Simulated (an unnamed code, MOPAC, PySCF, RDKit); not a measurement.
Noncovalent pair: CH4O (SMILES CO) (first 6 atoms) with CH4O (SMILES CO); geometry from B3LYP-D3(BJ)/def2-TZVP, rigid monomers moved along the line of their centres of mass till O2···H12 is 3.36 Å.
(charge 0, multiplicity 1):
```tsv
atom	x (Å)	y (Å)	z (Å)
C	0.3047	-0.5928	-0.1516
O	-0.6332	0.2390	0.5350
H	0.0647	-1.6530	-0.0359
H	1.2762	-0.4058	0.3010
H	0.3547	-0.3419	-1.2145
H	-1.5125	0.0886	0.1731
C	0.6394	0.5634	5.4210
O	-0.0509	-0.4653	4.7383
H	1.5492	0.8766	4.8935
H	0.9307	0.1727	6.3964
H	0.0130	1.4496	5.5808
H	-0.3011	-0.1363	3.8600
```

Counterpoise-corrected where a basis set is named; no monomer relaxation. Rows marked so take none. RDKit's UFF carries no charges.

Correlated levels freeze the cores. Rows in 6-31G* carry no dispersion term and start afresh at each structure (6-31G* with six Cartesian d functions). The state that PM7 reach isn't checked; PM7 holds dispersion and hydrogen-bond terms.

The values were computed with the unnamed code with Gaussian orbitals; MOPAC for PM7 (differences of heats of formation); PySCF for 6-31G* rows, the dispersion terms; RDKit for the force fields. Each number belongs to the level named beside it.

| level | interaction energy (meV) |
|---|---|
| UFF | -13.2 |
| PM7 | -92.3 |
| HF/6-31G* | -68.0 |
| HF/6-31G* (no counterpoise) | -79.1 |
| PBE/def2-TZVPPD | -61.8 |
| BP86/6-31G* (no counterpoise) | (withheld) |
| r2SCAN/def2-TZVPPD | -61.1 |
| r2SCAN-D4/def2-TZVPPD | -67.4 |
| CCSD/aug-cc-pVDZ | -66.4 |

Problem. Complete the blanks.

Solution. 
- BP86/6-31G* (no counterpoise), interaction energy (meV): -70.9
